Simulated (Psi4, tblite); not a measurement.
Intermolecular potential of CH4 ··· Br2 (SMILES C and BrBr), singlet. Monomers: optimised at B3LYP-D3(BJ) (def2-TZVP), held rigid. Orientation: lowest of the rigid-body minima from ten starts at GFN2-xTB. Only R, the distance of the centres of mass, is varied, so the lowest point isn't the relaxed dimer.

Levels: GFN2-xTB (tblite); SAPT0/jun-cc-pVDZ, frozen core (Psi4).

Interaction energies in kcal/mol; the last columns give the difference from SAPT0:

| R / Å | GFN2-xTB | SAPT0/jun-cc-pVDZ | GFN2-xTB − SAPT0/jun-cc-pVDZ |
|---|---|---|---|
| 4.35 | 3.78 | 4.42 | -0.64 |
| 4.57 | 0.09 | 1.81 | -1.72 |
| 4.78 | -1.12 | 0.63 | -1.74 |
| 4.98 | -1.34 | 0.11 | -1.45 |
| 5.21 | -1.19 | -0.11 | -1.08 |
| 5.39 | -1.00 | -0.16 | -0.84 |
| 5.64 | -0.75 | -0.16 | -0.60 |
| 5.99 | -0.51 | -0.12 | -0.39 |
| 6.46 | -0.31 | -0.07 | -0.24 |
| 7.15 | -0.16 | -0.03 | -0.13 |
| 8.16 | -0.07 | -0.01 | -0.06 |
| 9.46 | -0.03 | 0.00 | -0.02 |

GFN2-xTB is furthest from SAPT0/jun-cc-pVDZ at 4.78 (-1.74 kcal/mol, below); its mean absolute difference over the points is 0.74 kcal/mol.
